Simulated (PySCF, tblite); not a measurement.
# C₄H₇N: deprotonation, part 2 of 3

tblite 0.8.0 and PySCF 2.14.0. Atoms count from 0. Earlier steps stand in the parts before.

## Step 9: Single point (C₄H₆N−, CCC=C=[N-], multiplicity 1): M06-2X/ma-def2-TZVP

Geometry: PBE0-D3(BJ)/ma-def2-SVP.

The job: settings as JSON, then the geometry in Å.

```
{"job": {"kind": "sp", "xc": "M06-2X", "basis": "ma-def2-TZVP", "grid": 3}, "charge": -1, "multiplicity": 1}
C     -1.416727    -0.193924     0.234810
C     -0.069353    -0.844978    -0.117342
C      0.994651     0.075884    -0.636149
C      1.824412     0.783511     0.213632
N      2.545244     1.364281     0.956764
H     -2.156395    -0.928442     0.615507
H     -1.275005     0.583679     1.003196
H     -1.850533     0.301311    -0.650423
H     -0.268146    -1.650100    -0.855195
H      0.297031    -1.369594     0.787556
H      0.976476     0.366098    -1.692714
```

What it wrote:

```text
coarse grid: 40672 points
cycle   1  E = -210.6726625209  dE =  5.182e-01  |g| = 5.091e-01  |ddm| = 2.661e+00
cycle   2  E = -210.6415326476  dE =  3.113e-02  |g| = 6.831e-01  |ddm| = 2.241e+01
cycle   3  E = -210.7502153541  dE = -1.087e-01  |g| = 1.163e-01  |ddm| = 1.894e+01
cycle   4  E = -210.7526614531  dE = -2.446e-03  |g| = 6.262e-02  |ddm| = 7.575e-01
cycle   5  E = -210.7536178824  dE = -9.564e-04  |g| = 7.760e-03  |ddm| = 3.369e-01
cycle   6  E = -210.7536345503  dE = -1.667e-05  |g| = 3.594e-03  |ddm| = 2.083e-01
cycle   7  E = -210.7536386565  dE = -4.106e-06  |g| = 6.353e-04  |ddm| = 1.254e-01
final grid: 129224 points
cycle   8  E = -210.7545408905  dE = -7.926e-06  |g| = 1.688e-03  |ddm| = 6.915e-02
cycle   9  E = -210.7545408916  dE = -1.177e-09  |g| = 1.921e-03  |ddm| = 2.171e-02
cycle  10  E = -210.7545416601  dE = -7.684e-07  |g| = 2.947e-04  |ddm| = 9.260e-03
cycle  11  E = -210.7545416718  dE = -1.179e-08  |g| = 2.282e-04  |ddm| = 2.529e-03
cycle  12  E = -210.7545416851  dE = -1.325e-08  |g| = 4.741e-05  |ddm| = 1.137e-03
cycle  13  E = -210.7545416859  dE = -8.104e-10  |g| = 1.129e-05  |ddm| = 5.586e-04
converged SCF energy = -210.7545416859
```

It took 23 s on 1 thread of Arm Neoverse V1, shared host; peak memory 0.73 GiB.

## Step 10: Single point (C₄H₆N radical): M06-2X/ma-def2-TZVP

Geometry: PBE0-D3(BJ)/ma-def2-SVP, that of another charge or spin state.

Settings changed since step 9:

```diff
@@ -1,2 +1,2 @@
-{"job": {"kind": "sp", "xc": "M06-2X", "basis": "ma-def2-TZVP", "grid": 3}, "charge": -1, "multiplicity": 1}
+{"job": {"kind": "sp", "xc": "M06-2X", "basis": "ma-def2-TZVP", "grid": 3}, "charge": 0, "multiplicity": 2}
 C     -1.416727    -0.193924     0.234810
```

What it wrote:

```text
final grid: 129224 points
cycle   1  E = -210.6739189926  dE = -2.359e-02  |g| = 2.258e-01  |ddm| = 1.260e+00
cycle   2  E = -210.6730830284  dE =  8.360e-04  |g| = 2.313e-01  |ddm| = 5.807e-01
cycle   3  E = -210.6975133170  dE = -2.443e-02  |g| = 7.820e-02  |ddm| = 2.649e-01
cycle   4  E = -210.7001114637  dE = -2.598e-03  |g| = 1.109e-02  |ddm| = 8.212e-02
cycle   5  E = -210.7002313697  dE = -1.199e-04  |g| = 5.934e-03  |ddm| = 3.755e-02
cycle   6  E = -210.7002775505  dE = -4.618e-05  |g| = 1.620e-03  |ddm| = 2.513e-02
cycle   7  E = -210.7002836526  dE = -6.102e-06  |g| = 7.311e-04  |ddm| = 7.031e-03
cycle   8  E = -210.7002846083  dE = -9.558e-07  |g| = 3.466e-04  |ddm| = 2.460e-03
cycle   9  E = -210.7002849379  dE = -3.296e-07  |g| = 1.751e-04  |ddm| = 1.650e-03
cycle  10  E = -210.7002850150  dE = -7.703e-08  |g| = 7.419e-05  |ddm| = 7.606e-04
cycle  11  E = -210.7002850330  dE = -1.805e-08  |g| = 3.657e-05  |ddm| = 5.318e-04
cycle  12  E = -210.7002850368  dE = -3.821e-09  |g| = 2.591e-05  |ddm| = 2.251e-04
converged SCF energy = -210.7002850368
```

It took 49 s on 1 thread of Arm Neoverse V1, shared host; peak memory 0.73 GiB.

## Step 11: Single point (C4H7N): M06-2X/ma-def2-TZVP in diethylether

Geometry: PBE0-D3(BJ)/ma-def2-SVP.

The job: settings as JSON, then the geometry in Å.

```
{"job": {"kind": "sp", "xc": "M06-2X", "basis": "ma-def2-TZVP", "grid": 3, "solvent": "diethylether"}, "charge": 0, "multiplicity": 1}
C     -1.572311    -0.351897    -0.005475
C     -0.082827    -0.572004     0.197358
C      0.728773     0.694362    -0.089450
C      2.162594     0.510207     0.096556
N      3.297449     0.342284     0.249824
H     -2.139670    -1.270566     0.204001
H     -1.957564     0.435627     0.661387
H     -1.797818    -0.051217    -1.040884
H      0.276015    -1.382723    -0.456825
H      0.117717    -0.899277     1.230162
H      0.402692     1.518793     0.566677
H      0.560106     1.034468    -1.125034
```

What it wrote:

```text
final grid: 139032 points
cycle   1  E = -211.3671287220  dE = -4.866e-04  |g| = 5.136e-02  |ddm| = 1.726e-01
cycle   2  E = -211.3661743441  dE =  9.544e-04  |g| = 8.565e-02  |ddm| = 9.306e-02
cycle   3  E = -211.3676792665  dE = -1.505e-03  |g| = 3.077e-03  |ddm| = 5.205e-02
cycle   4  E = -211.3676818845  dE = -2.618e-06  |g| = 1.322e-03  |ddm| = 1.053e-02
cycle   5  E = -211.3676823901  dE = -5.057e-07  |g| = 3.246e-04  |ddm| = 4.844e-03
cycle   6  E = -211.3676824162  dE = -2.605e-08  |g| = 6.330e-05  |ddm| = 8.874e-04
cycle   7  E = -211.3676824173  dE = -1.071e-09  |g| = 1.455e-05  |ddm| = 1.673e-04
converged SCF energy = -211.3676824173
```

Run time: 20 s. Hardware: 1 thread of Arm Neoverse V1, shared host; peak memory 0.75 GiB.

## Step 12: Single point (C₄H₆N−, CCC=C=[N-], multiplicity 1): M06-2X/ma-def2-TZVP in diethylether

Geometry: PBE0-D3(BJ)/ma-def2-SVP.

The job: settings as JSON, then the geometry in Å.

```
{"job": {"kind": "sp", "xc": "M06-2X", "basis": "ma-def2-TZVP", "grid": 3, "solvent": "diethylether"}, "charge": -1, "multiplicity": 1}
C     -1.416727    -0.193924     0.234810
C     -0.069353    -0.844978    -0.117342
C      0.994651     0.075884    -0.636149
C      1.824412     0.783511     0.213632
N      2.545244     1.364281     0.956764
H     -2.156395    -0.928442     0.615507
H     -1.275005     0.583679     1.003196
H     -1.850533     0.301311    -0.650423
H     -0.268146    -1.650100    -0.855195
H      0.297031    -1.369594     0.787556
H      0.976476     0.366098    -1.692714
```

What it wrote:

```text
final grid: 129224 points
cycle   1  E = -210.8265314068  dE = -2.246e-03  |g| = 3.883e-02  |ddm| = 2.419e+00
cycle   2  E = -210.8264331553  dE =  9.825e-05  |g| = 5.033e-02  |ddm| = 5.562e-01
cycle   3  E = -210.8269507311  dE = -5.176e-04  |g| = 9.183e-03  |ddm| = 8.816e-02
cycle   4  E = -210.8269732665  dE = -2.254e-05  |g| = 2.328e-03  |ddm| = 5.496e-02
cycle   5  E = -210.8269771649  dE = -3.898e-06  |g| = 6.277e-04  |ddm| = 6.146e-02
cycle   6  E = -210.8269773700  dE = -2.051e-07  |g| = 2.706e-04  |ddm| = 7.233e-03
cycle   7  E = -210.8269774081  dE = -3.810e-08  |g| = 8.684e-05  |ddm| = 1.555e-03
cycle   8  E = -210.8269774138  dE = -5.620e-09  |g| = 1.914e-05  |ddm| = 1.239e-03
converged SCF energy = -210.8269774138
```

Run time: 20 s. Hardware: 1 thread of Arm Neoverse V1, shared host; peak memory 0.68 GiB.

## Step 13: Single point (C₄H₇N): M06-2X/ma-def2-TZVP in toluene

Geometry: PBE0-D3(BJ)/ma-def2-SVP.

The job: settings as JSON, then the geometry in Å.

```
{"job": {"kind": "sp", "xc": "M06-2X", "basis": "ma-def2-TZVP", "grid": 3, "solvent": "toluene"}, "charge": 0, "multiplicity": 1}
C     -1.572311    -0.351897    -0.005475
C     -0.082827    -0.572004     0.197358
C      0.728773     0.694362    -0.089450
C      2.162594     0.510207     0.096556
N      3.297449     0.342284     0.249824
H     -2.139670    -1.270566     0.204001
H     -1.957564     0.435627     0.661387
H     -1.797818    -0.051217    -1.040884
H      0.276015    -1.382723    -0.456825
H      0.117717    -0.899277     1.230162
H      0.402692     1.518793     0.566677
H      0.560106     1.034468    -1.125034
```

What it wrote:

```text
final grid: 139032 points
cycle   1  E = -211.3650797596  dE = -2.181e-04  |g| = 3.788e-02  |ddm| = 1.238e-01
cycle   2  E = -211.3645102707  dE =  5.695e-04  |g| = 6.509e-02  |ddm| = 6.868e-02
cycle   3  E = -211.3653791763  dE = -8.689e-04  |g| = 2.013e-03  |ddm| = 3.903e-02
cycle   4  E = -211.3653802163  dE = -1.040e-06  |g| = 8.654e-04  |ddm| = 6.520e-03
cycle   5  E = -211.3653804321  dE = -2.157e-07  |g| = 2.331e-04  |ddm| = 3.429e-03
cycle   6  E = -211.3653804454  dE = -1.331e-08  |g| = 4.771e-05  |ddm| = 6.623e-04
cycle   7  E = -211.3653804460  dE = -5.963e-10  |g| = 9.919e-06  |ddm| = 1.103e-04
converged SCF energy = -211.3653804460
```

It took 20 s on 1 thread of Arm Neoverse V1, shared host; peak memory 0.71 GiB.

## Step 14: Single point (C₄H₆N−, CCC=C=[N-], multiplicity 1): M06-2X/ma-def2-TZVP in toluene

Geometry: PBE0-D3(BJ)/ma-def2-SVP.

The job: settings as JSON, then the geometry in Å.

```
{"job": {"kind": "sp", "xc": "M06-2X", "basis": "ma-def2-TZVP", "grid": 3, "solvent": "toluene"}, "charge": -1, "multiplicity": 1}
C     -1.416727    -0.193924     0.234810
C     -0.069353    -0.844978    -0.117342
C      0.994651     0.075884    -0.636149
C      1.824412     0.783511     0.213632
N      2.545244     1.364281     0.956764
H     -2.156395    -0.928442     0.615507
H     -1.275005     0.583679     1.003196
H     -1.850533     0.301311    -0.650423
H     -0.268146    -1.650100    -0.855195
H      0.297031    -1.369594     0.787556
H      0.976476     0.366098    -1.692714
```

What it wrote:

```text
final grid: 129224 points
cycle   1  E = -210.8081547494  dE = -1.177e-03  |g| = 2.955e-02  |ddm| = 2.135e+00
cycle   2  E = -210.8080658173  dE =  8.893e-05  |g| = 3.960e-02  |ddm| = 5.341e-01
cycle   3  E = -210.8083865104  dE = -3.207e-04  |g| = 6.955e-03  |ddm| = 7.612e-02
cycle   4  E = -210.8083991990  dE = -1.269e-05  |g| = 1.546e-03  |ddm| = 5.752e-02
cycle   5  E = -210.8084009541  dE = -1.755e-06  |g| = 4.527e-04  |ddm| = 6.500e-02
cycle   6  E = -210.8084010779  dE = -1.238e-07  |g| = 2.027e-04  |ddm| = 1.171e-02
cycle   7  E = -210.8084011010  dE = -2.307e-08  |g| = 6.332e-05  |ddm| = 2.646e-03
cycle   8  E = -210.8084011045  dE = -3.475e-09  |g| = 1.538e-05  |ddm| = 6.707e-04
converged SCF energy = -210.8084011045
```

Wall time 20 s (1 thread of Arm Neoverse V1, shared host); peak memory 0.68 GiB.

## Step 15: Geometry optimisation with GFN2-xTB

This step treats C₄H₆N−, `C[CH-]CC#N`.

The job: settings as JSON, then the geometry in Å.

```
{"job": {"kind": "relax", "xc": "GFN2-xTB", "basis": "xTB"}, "charge": -1, "multiplicity": 1}
C     -1.556100    -0.358000    -0.010800
C     -0.093600    -0.563300     0.174300
C      0.746200     0.686700    -0.086300
C      2.160100     0.524800     0.076000
N      3.294200     0.338400     0.261200
H     -2.150700    -1.272300     0.195200
H     -1.957100     0.441500     0.650400
H     -1.786400    -0.042200    -1.035900
H      0.126700    -0.906100     1.228900
H      0.393300     1.516100     0.572000
H      0.553200     1.030500    -1.131900
```

What it wrote:

```text
step      E/eV     max force
  0    -397.39229    2.482
  1    -397.46773    3.192
  2    -397.53512    1.538
  3    -397.56673    0.348
  4    -397.57268    0.263
  5    -397.57578    0.210
  6    -397.57801    0.109
  7    -397.57924    0.098
  8    -397.58005    0.088
  9    -397.58071    0.078
 10    -397.58126    0.066
 11    -397.58171    0.065
 12    -397.58222    0.080
 13    -397.58298    0.087
 14    -397.58401    0.108
 15    -397.58502    0.105
 16    -397.58570    0.069
 17    -397.58610    0.059
 18    -397.58648    0.068
 19    -397.58701    0.077
 20    -397.58761    0.063
 21    -397.58814    0.065
 22    -397.58859    0.076
 23    -397.58901    0.065
 24    -397.58938    0.069
 25    -397.58968    0.055
 26    -397.58993    0.046
 27    -397.59019    0.045
 28    -397.59055    0.069
 29    -397.59098    0.080
 30    -397.59133    0.057
 31    -397.59156    0.051
 32    -397.59172    0.041
 33    -397.59189    0.045
 34    -397.59208    0.047
 35    -397.59224    0.033
 36    -397.59237    0.040
 37    -397.59251    0.048
 38    -397.59275    0.052
 39    -397.59311    0.059
 40    -397.59353    0.060
 41    -397.59393    0.060
 42    -397.59434    0.062
 43    -397.59484    0.088
 44    -397.59547    0.100
 45    -397.59612    0.081
 46    -397.59663    0.066
 47    -397.59704    0.060
 48    -397.59751    0.060
 49    -397.59810    0.079
 50    -397.59815    0.240
 51    -397.59884    0.125
 52    -397.59910    0.046
 53    -397.59938    0.065
 54    -397.59959    0.093
 55    -397.59978    0.069
 56    -397.59992    0.044
 57    -397.60005    0.039
 58    -397.60028    0.042
 59    -397.60018    0.215
 60    -397.60116    0.142
 61    -397.60226    0.110
 62    -397.58893    1.365
 63    -397.60251    0.381
 64    -397.60238    0.229
 65    -397.60249    0.374
 66    -397.60237    0.346
 67    -397.60274    0.394
 68    -397.60307    0.409
 69    -397.60492    0.568
 70    -397.61019    1.661
 71    -397.62001    1.391
 72    -397.62453    1.980
 73    -397.65357    1.640
 74    -397.67025    0.665
 75    -397.68043    1.398
 76    -397.69338    1.330
 77    -397.71517    0.250
 78    -397.73421    0.450
 79    -397.75167    0.412
 80    -397.76555    0.899
 81    -397.77484    0.344
 82    -397.77929    0.424
 83    -397.78468    0.190
 84    -397.78775    0.313
 85    -397.79279    0.303
 86    -397.79647    0.244
 87    -397.80056    0.098
 88    -397.80216    0.142
 89    -397.80383    0.135
 90    -397.80496    0.128
 91    -397.80547    0.067
 92    -397.80573    0.054
 93    -397.80595    0.052
 94    -397.80626    0.064
 95    -397.80671    0.081
 96    -397.80744    0.111
 97    -397.80856    0.123
 98    -397.80998    0.157
 99    -397.81144    0.104
100    -397.81251    0.086
101    -397.81301    0.098
102    -397.81318    0.051
103    -397.81331    0.060
104    -397.81342    0.069
105    -397.81350    0.063
106    -397.81358    0.054
107    -397.81365    0.045
108    -397.81373    0.044
109    -397.81386    0.039
110    -397.81403    0.037
111    -397.81418    0.026
112    -397.81425    0.024
113    -397.81427    0.011
114    -397.81429    0.011
115    -397.81430    0.007
```

Along the way: (not every step is listed)

```csv
step,energy from step 0 (eV),largest force (eV/Å)
0,0.0000,2.4818
1,-0.0754,3.1921
2,-0.1428,1.5378
3,-0.1744,0.3480
4,-0.1804,0.2635
5,-0.1835,0.2099
6,-0.1857,0.1090
7,-0.1870,0.0977
8,-0.1878,0.0878
18,-0.1942,0.0679
28,-0.1983,0.0691
38,-0.2005,0.0524
48,-0.2052,0.0599
58,-0.2080,0.0422
68,-0.2108,0.4086
78,-0.3419,0.4502
88,-0.4099,0.1417
98,-0.4177,0.1571
108,-0.4214,0.0443
110,-0.4217,0.0374
111,-0.4219,0.0258
112,-0.4220,0.0239
113,-0.4220,0.0112
114,-0.4220,0.0108
115,-0.4220,0.0071
```

Distances of close pairs at the start and the end, largest changes first:

```csv
bond,before (Å),after (Å),change (Å)
C0–C1,1.488,1.524,+0.036
C2–H9,1.116,1.099,-0.017
C2–H10,1.117,1.101,-0.017
C1–H8,1.131,1.115,-0.015
C0–H5,1.110,1.097,-0.013
C1–C2,1.528,1.536,+0.008
C2–C3,1.432,1.434,+0.002
C0–H7,1.097,1.099,+0.002
```

The final coordinates are the input of the step that follows.

## Step 16: Infrared spectrum with GFN2-xTB

The job: settings as JSON, then the geometry in Å.

```
{"job": {"kind": "ir", "xc": "GFN2-xTB", "basis": "xTB"}, "charge": -1, "multiplicity": 1}
C     -1.319552    -0.224620     0.463430
C     -0.218386    -0.570908    -0.532262
C      0.751745     0.606910    -0.708346
C      1.464471     0.776559     0.524898
N      1.926515     0.719897     1.591015
H     -2.012524    -1.069965     0.551628
H     -0.993363     0.025686     1.495450
H     -1.900753     0.636117     0.103953
H      0.359283    -1.432606    -0.123203
H      0.202187     1.526053    -0.956585
H      1.470367     0.402998    -1.516783
```

What it wrote:

```text
mode    cm-1     km/mol
  1      96.5      7.11
  2     180.4      3.85
  3     257.9     28.90
  4     333.8     20.52
  5     367.4      2.67
  6     473.3      3.56
  7     759.9    103.50
  8     847.7      2.63
  9     900.7      1.85
 10     958.1     13.47
 11    1035.8     14.69
 12    1060.8     21.77
 13    1090.4     11.61
 14    1187.4      4.39
 15    1224.2     14.43
 16    1346.5     14.17
 17    1402.7     48.13
 18    1444.7      2.35
 19    1527.4      4.29
 20    1542.2      5.54
 21    2266.3    662.16
 22    2663.9    313.61
 23    2684.7    285.28
 24    2834.2    169.54
 25    2859.0     78.40
 26    2877.9    257.17
 27    2915.2    178.31
ZPE 222.142  H(298)-E 240.408  G(298)-E 146.368 kJ/mol  S 315.41 J/(mol K)
```

The strongest bands and the atoms that carry them (share of the mass-weighted mode):

```csv
cm⁻¹,km/mol,atoms
760,103.5,"H8 32 %, C1 27 %, C2 14 %"
2266,662.2,"C3 60 %, N4 38 %"
2664,313.6,"H6 50 %, H8 43 %"
2685,285.3,"H8 50 %, H6 42 %"
2834,169.5,"H10 77 %, H9 14 %"
2859,78.4,"H9 73 %, H10 16 %"
2878,257.2,H7 80 %
2915,178.3,H5 88 %
```

[end of part 2 of 3]
